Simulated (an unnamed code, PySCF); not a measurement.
System: C$_{5}$H$_{9}$ (charge 0, doublet). It need not be the lowest isomer of its formula. SMILES: C(/C)=C/[CH]C
Coordinates optimised at B3LYP-D3(BJ)/def2-TZVP (unnamed code):
```
C
C 1 1.3783
H 2 1.0850 1 119.01
C 1 1.3866 2 126.16 3 0.02
H 4 1.0827 1 117.96 2 -179.84
H 1 1.0873 2 117.01 3 -179.97
C 2 1.4900 3 116.86 1 180.00
H 7 1.0912 2 111.53 3 -180.00
H 7 1.0957 8 107.96 2 122.81
H 7 1.0957 8 107.96 9 114.38
C 4 1.4941 5 117.83 1 -179.85
H 11 1.0894 4 111.42 5 -1.60
H 11 1.0954 12 107.72 4 122.82
H 11 1.0958 12 107.66 13 114.43
```
Charge 0, spin multiplicity 2.
Markedly spin-contaminated UHF reference, which strains HF, MP2 and, less, CCSD(T): C[CH]/C=C\C.

Quantity: enthalpy of formation at 298 K (from the atomisation energy, B3LYP-D3(BJ)/def2-TZVP harmonic zero-point and thermal terms from PySCF, and the atoms' enthalpies of formation in the G2/97 table; no spin-orbit terms, and no core term in the frozen-core levels), in kJ/mol. Correlated levels leave the core frozen unless marked. UHF or UKS for open shells. No spin-orbit coupling. Non-relativistic. The coupled-cluster limit lacks core correlation, which all-electron functionals hold. CBS(X,Y): correlation extrapolated as X^-3; Hartree-Fock from the larger set.

```tsv
level	program	enthalpy of formation at 298 K (kJ/mol)
revPBE-D3(BJ)/def2-TZVPD	unnamed code + dftd3	111.6
PBE0-D3(BJ)/def2-TZVPD	unnamed code + dftd3	45.9
PBE0/def2-TZVP	unnamed code	68.8
r2SCAN0-D4/def2-TZVPD	unnamed code + dftd4	127.1
```

Task: Predict the CCSD(T)/CBS(cc-pVTZ,cc-pVQZ) result (unnamed code).

Result: 124.4 kJ/mol, so r2SCAN0-D4/def2-TZVPD differs from it by 2.7 kJ/mol.
